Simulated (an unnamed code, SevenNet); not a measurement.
Elastic constant C44 (GPa) of 34 elemental metals, computed with the machine-learned potential SevenNet-l3i5 (trained on PBE and PBE+U data) and with PBE in the unnamed code (plane waves, PAW). The set holds measured phases with no doubt noted on the run or the magnetic state but for the caveats below. 5 more of the class have both values but aren't in it, for one of these reasons: built or high-temperature cells, doubts on the run or the magnetic state, unlike cells, values of zero, layered or molecular crystals. Solids without a value at one level (not run, failed, or a magnetic order lost), or held back for tests, aren't counted.

Every twentieth of the way through the set, in order of the shift (worked out from unrounded values):

```
solid             SevenNet-l3i5   PBE  shift (%)
----------------  -------------  ----  ---------
bcc Ba                     28.6  10.4        -63
hcp Sc                     37.9  29.6        -22
fcc Pt                     77.4  61.7        -20
hcp Zr                     25.5  26.6       +4.0
fcc Ni                      124   133       +7.6
fcc Rh                      147   185        +25
fcc Ca                     10.8  14.6        +35
fcc Ir                      162   256        +57
hcp Mg                     11.2  18.4        +64
hcp Y                      15.2  25.4        +67
hcp Hf                     30.5  53.8        +77
hcp Ti                     24.0  44.3        +84
hcp Ru                     89.8   188       +109
white tin (β-Sn)           8.23  19.4       +135
hcp Be                     66.7   168       +152
fcc Pb                     6.13  16.6       +171
double-hcp La              5.43  14.8       +173
hcp Zn                     10.5  32.1       +205
α-phase Ga                 10.8  35.9       +231
fcc Au                     8.58  30.3       +252
hcp Tl                     0.73  7.22       +887
```

The shift from SevenNet-l3i5 to PBE has a median of +77 %, and eight in ten lie between -17.6 % and +225 %; PBE is the larger in 29 of 34. Each level is at its own cell, so the shift holds the change of volume too.

The unnamed code's runs of these crystals have no spin polarisation, but for bcc Fe, hcp Co, fcc Ni.

Density-functional runs with spin start from parallel moments for bcc Fe, parallel moments for hcp Co, parallel moments for fcc Ni.

Spin–orbit coupling is left out, also for the solids with elements from indium on (body-centred tetragonal In, fcc Pt, hcp Os, bcc Ba, white tin (β-Sn), double-hcp La, hcp Tl, fcc Ir, hcp Re, hcp Hf and 3 more); its size isn't shown.

Each level is taken at its own relaxed cell. The unnamed code's density-functional and Hartree–Fock values are scalar-relativistic unless marked +SOC, with PAW data made under PBE.

The unnamed code is a quantum-chemistry and plane-wave program.
